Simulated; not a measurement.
A nudged elastic band was laid between two geometries of AlH3 + H3P (8 atoms, charge 0, multiplicity 1).

The calculation used RKS PBE-D4/def2-SVP.

```json
{"movable images": "5", "climbing image": "yes", "spring": "5.0 eV/Å²", "optimiser": "quadratic models (default)", "start path": "through a guess of the saddle point", "force threshold": "0.03 eV/Å", "iteration limit": "60", "end points": "relaxed"}
```

Initial state:

```xyz
8
Properties=species:S:1:pos:R:3
Al 0.020 0.034 0.129
H -0.083 0.701 1.588
H 1.451 -0.093 -0.578
H -1.323 -0.253 -0.696
P 0.174 -2.963 1.197
H -0.661 -2.757 0.042
H 1.385 -2.633 0.495
H -0.016 -1.613 1.709
```

Final state:

```xyz
8
Properties=species:S:1:pos:R:3
Al 0.112 -0.679 -0.044
H -0.156 0.590 1.782
H 1.453 0.167 -0.270
H -1.307 -0.121 -0.534
P 0.240 -2.853 0.868
H -0.657 -3.389 -0.124
H 1.427 -3.169 0.114
H -0.164 -0.123 2.094
```

Which bonds break or form, and what moves?

Bonds broken: Al1–H2, P5–H8. Bonds formed: Al1–P5, H2–H8. AlH3 + H3P becomes AlH4P + H2.

Give the energies along the band, and the barrier.

The run converged. The highest image is number 2 of 0 to 6, 13.7 kcal/mol above the first end and 20.0 kcal/mol above the last; the last end lies 6.3 kcal/mol below the first. A vibrational analysis at the climbing image gives one clearly imaginary mode, 961i cm⁻¹: a first-order saddle point. The orbitals stay closed-shell, which can raise the energy where a bond breaks towards radicals; this wasn't checked here.

```csv
image,path coordinate (Å),energy (kcal/mol),Al1–H2 (Å),P5–H8 (Å),Al1–P5 (Å)
0,0.00,0.0,1.61,1.46,3.19
1,0.53,3.4,1.62,1.50,2.95
2,1.06,13.7,1.72,1.79,2.65
3,1.49,5.1,1.90,2.11,2.46
4,1.92,-3.2,2.09,2.44,2.37
5,2.34,-6.0,2.20,2.82,2.36
6,2.77,-6.3,2.24,3.02,2.36
```

What is the geometry of the highest image?


```xyz
8
Properties=species:S:1:pos:R:3
Al 0.041 -0.304 0.023
H -0.042 0.166 1.673
H 1.483 0.025 -0.556
H -1.411 -0.146 -0.606
P 0.108 -2.686 1.183
H -0.621 -2.927 -0.034
H 1.403 -2.742 0.561
H -0.014 -0.964 1.642
```

What are the harmonic wavenumbers there?

961i, 86, 291, 397, 477, 541, 645, 658, 689, 994, 1041, 1154, 1531, 1689, 1901, 1926, 2328, 2356 cm⁻¹.

The band took 10 iterations and of the order of 80 core-seconds.

Run time: 82 s on 1 thread of Arm Neoverse V1, with other jobs on the host, peak memory 0.11 GiB.
